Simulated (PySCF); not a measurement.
# Functional benchmark on one molecule

Molecule: `InChI=1S/C3H7NO2/c1-3(2)4(5)6/h3H,1-2H3`.

Numbering as in the mapped SMILES `[CH3:1][CH:2]([CH3:3])[N+:4](=[O:5])[O-:6]`. Each H is labelled by its parent atom.

Geometry PBE0-D3(BJ)/def2-SVP throughout; GIAO in PySCF, gas phase, one conformer, non-relativistic; equivalent atoms averaged; basis pcSseg-1.

Reference values (measured; solution, not stated per compound (mostly CDCl3 or CCl4); Pretsch, Buehlmann, Badertscher, Structure Determination of Organic Compounds, 4th ed. (2009)): δ(C2) = 78.8 ppm, δ(C1/C3) = 20.8 ppm, δ(H(C2)) = 4.44 ppm, δ(H(C1)/H(C3)) = 1.53 ppm. Computed shifts are taken against TMS, calculated as an isolated molecule at each level.

**Question.** How do the functionals HF, LDA, PBE, BLYP, BP86, OPBE perform against the reference? Times are CPU seconds on 1 thread of an Arm Neoverse V2, shared host.

**Answer.** 
```tsv
functional	kind	C2	C1/C3	H(C2)	H(C1)/H(C3)	mean abs. error C	mean abs. error H	core-s
HF	Hartree–Fock	75.6	20.7	4.17	1.52	1.7	0.14	3.7
LDA	LDA	84.1	23.2	4.32	1.44	3.8	0.11	11
PBE	GGA	81.6	23.4	4.21	1.44	2.7	0.16	14
BLYP	GGA	83.7	24.1	4.21	1.45	4.1	0.16	14
BP86	GGA	82.0	23.6	4.21	1.45	3.0	0.16	14
OPBE	GGA	77.0	22.4	4.18	1.43	1.7	0.18	14
```

For ¹³C the closest is HF (1.7 ppm, with OPBE practically level) and the furthest BLYP (4.1 ppm).

For ¹H the closest is LDA (0.11 ppm) and the furthest OPBE (0.18 ppm). One molecule is a small sample, and vibrational and solvent effects are absent from the calculation.
